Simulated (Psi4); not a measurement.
# SF (Monosulfur monofluoride): UCCSD/cc-pVDZ (sweep point 1)

Aim: the vertical ionisation energy of SF (Monosulfur monofluoride) at UCCSD/cc-pVDZ (sweep point 1), from 2 runs. 

The calculation is run with Psi4 1.11.

**1. The structure to begin with**

SF has 2 atoms, charge 0, and is taken as a doublet. As SMILES, `F[S]`. Geometry: relaxed at PBE0-D4/def2-TZVP.

Bond lengths: F1–S2 1.594 Å.

**2. The energy at UCCSD/cc-pVDZ (sweep point 1)**

Contents of calc.dat:

```
memory 1600 mb

molecule molecule1 {
  0 2
  F      0.000000     0.000000     0.016120
  S      0.000000     0.000000     1.610410
  units angstrom
  symmetry c1
}

set basis cc-pVDZ
set reference uhf
set puream true
set scf_type pk
set num_frozen_docc 6
set maxiter 100

e = energy("ccsd")
```

Run with:

```
$ psi4 -n 1 calc.dat calc.out
```

calc.out:

```text
[...]
  Running in c1 symmetry.
[...]
  Nuclear repulsion =   47.796522801046237
[...]
  Multiplicity = 2
[...]
  Nalpha       = 13
  Nbeta        = 12
[...]
    Number of basis functions: 32
[...]
   @UHF iter   1:  -496.88280121798880   -5.01018e-01   6.73064e-03 DIIS/ADIIS
[...]
   @UHF iter  14:  -496.90744655430763    5.68434e-14   3.80240e-09 DIIS
[...]
   @S^2 Observed:                7.606680045E-01
[...]
    Orbital Energies [Eh]
    ---------------------
    Alpha Occupied:
       1A    -92.058374     2A    -26.332126     3A     -9.054824
       4A     -6.749188     5A     -6.733156     6A     -6.727375
       7A     -1.639031     8A     -0.982673     9A     -0.722908
      10A     -0.707139    11A     -0.669034    12A     -0.465275
      13A     -0.402766
    Alpha Virtual:
      14A      0.119059    15A      0.613358    16A      0.617684
      17A      0.654128    18A      0.669632    19A      0.744711
      20A      0.744786    21A      0.766409    22A      0.811111
      23A      1.031211    24A      1.515910    25A      1.526656
[...]
  @UHF Final Energy:  -496.90744655430763
   => Energetics <=
    Nuclear Repulsion Energy =             47.7965228010462369
    One-Electron Energy =                -783.6678050336881824
    Two-Electron Energy =                 238.9638356783343625
    Total Energy =                       -496.9074465543076258
  UHF NO Occupations:
  HONO-2 :   11  A 1.9996231
  HONO-1 :   12  A 1.9951488
[...]
 Multipole Moments:
 ------------------------------------------------------------------------------------
     Multipole            Electronic (a.u.)      Nuclear  (a.u.)        Total (a.u.)
 ------------------------------------------------------------------------------------
 L = 1.  Multiply by 2.5417464519 to convert [e a0] to [Debye]
 Dipole X            :         -0.0000000            0.0000000           -0.0000000
 Dipole Y            :         -0.0000000            0.0000000           -0.0000000
 Dipole Z            :         -0.3820180            0.9590779            0.5770599
 Magnitude           :                                                    0.5770599
[...]
      * MP2 total energy                      = -497.199440695363592
[...]
      * CCSD total energy                     = -497.217824785001426
[...]
```

Run time: 6.6 s. Hardware: 1 thread of Intel Xeon at 2.70GHz, shared host; peak memory 0.28 GiB.

**3. The singlet cation**

Contents of calc.inp:

```
memory 1.6 GB

molecule m {
  1 1
  F      0.000000     0.000000     0.016120
  S      0.000000     0.000000     1.610410
  units angstrom
  symmetry c1
}

set globals {
  basis           cc-pVDZ
  puream          true
  scf_type        pk
  num_frozen_docc 6
}

e_tot, wfn = energy("ccsd", return_wfn=True)
```

Run with:

```
$ psi4 -i calc.inp -o calc.out -n 1
```

calc.out:

```text
[...]
  Running in c1 symmetry.
[...]
  Nuclear repulsion =   47.796522801046237
[...]
  Multiplicity = 1
[...]
  Nalpha       = 12
  Nbeta        = 12
[...]
    Number of basis functions: 32
[...]
   @RHF iter   1:  -496.41684637646205   -3.50628e-02   1.00357e-02 ADIIS/DIIS
[...]
   @RHF iter  11:  -496.47514371691744   -8.52651e-13   2.52566e-09 DIIS
[...]
    Orbital Energies [Eh]
    ---------------------
    Doubly Occupied:
       1A    -92.502528     2A    -26.692008     3A     -9.486195
       4A     -7.165918     5A     -7.165037     6A     -7.158483
       7A     -1.970785     8A     -1.295951     9A     -1.039740
      10A     -1.002878    11A     -0.996231    12A     -0.754006
[...]
  @RHF Final Energy:  -496.47514371691744
   => Energetics <=
    Nuclear Repulsion Energy =             47.7965228010462369
    One-Electron Energy =                -774.0838144267283951
    Two-Electron Energy =                 229.8121479087647856
    Total Energy =                       -496.4751437169173869
[...]
 Multipole Moments:
 ------------------------------------------------------------------------------------
     Multipole            Electronic (a.u.)      Nuclear  (a.u.)        Total (a.u.)
 ------------------------------------------------------------------------------------
 L = 1.  Multiply by 2.5417464519 to convert [e a0] to [Debye]
 Dipole X            :         -0.0000000            0.0000000           -0.0000000
 Dipole Y            :          0.0000000            0.0000000            0.0000000
 Dipole Z            :          0.3439965            0.9590779            1.3030745
 Magnitude           :                                                    1.3030745
[...]
      * MP2 total energy                      = -496.780850190165665
[...]
      * CCSD total energy                     = -496.802110114319873
[...]
```

Wall time 6.6 s (1 thread of Intel Xeon at 2.70GHz, shared host); peak memory 0.28 GiB.

**4. Summary of results**

At UCCSD/cc-pVDZ (sweep point 1), 6 core orbitals frozen:

| quantity | value |
| --- | --- |
| doublet SF: total energy | -497.21782 Eh |
| doublet SF: HOMO energy (Hartree–Fock orbitals) (highest over α and β) | -10.40 eV |
| doublet SF: LUMO energy (Hartree–Fock orbitals) (lowest over α and β) | 0.28 eV |
| doublet SF: correlation energy (6 core orbitals frozen) | -310.4 mEh |
| doublet SF: ⟨S²⟩ of the reference determinant | 0.761 |
| doublet SF: T1 diagnostic | 0.026 |
| singlet cation: total energy | -496.80211 Eh |
| singlet cation: HOMO energy (Hartree–Fock orbitals) | -20.52 eV |
| singlet cation: LUMO energy (Hartree–Fock orbitals) | -10.87 eV |
| singlet cation: HOMO–LUMO gap (Hartree–Fock orbitals) | 9.64 eV |
| singlet cation: correlation energy (6 core orbitals frozen) | -327.0 mEh |
| singlet cation: T1 diagnostic | 0.033 |
| vertical ionisation energy (to the singlet cation) | 11.312 eV |

What this shows: The vertical ionisation energy comes to 11.31 eV (261 kcal/mol). Only the singlet of the ionised species was computed; a triplet could lie lower. The T1 diagnostic (singlet cation) of 0.033 is above the customary mark for such species, so a single reference may not serve.
